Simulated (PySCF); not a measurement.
PySCF input:

```python
from pyscf import gto, scf, dft

mol = gto.M(
    atom='''
    C     1.59577276    0.60735249   -0.00303790
    C     0.14939776    0.86597711    0.00265968
    S    -0.77340361   -0.76710447   -0.00024781
    H    -2.01153521   -0.23982881    0.00574246
    H    -0.16070442    1.40486001    0.89644844
    H    -0.16656328    1.41134253   -0.88512502
    H     2.12416867    0.42528553    0.92200877
    H     2.11806883    0.43203467   -0.93284027
    ''',
    basis='def2-tzvpd',
    charge=0,
    spin=1,
    verbose=4,
)

mf = dft.UKS(mol, xc='mn15').density_fit(auxbasis='def2-universal-jkfit')
mf.grids.level = 4
mf.conv_tol = 1e-9
mf.max_cycle = 100
mf.max_memory = 1500
mf.kernel()
if not mf.converged:
    mf = mf.newton()
    mf.kernel(mf.make_rdm1())
for _ in range(2):
    mo, _, stable, _ = mf.stability(return_status=True)
    if stable:
        break
    mf.kernel(mf.make_rdm1(mo, mf.mo_occ))
mf.analyze()
```

### Question
What final total energy does it print?

### Answer
-477.16511 Eh (MN15/def2-TZVPD).

It need not be the lowest isomer of its formula.
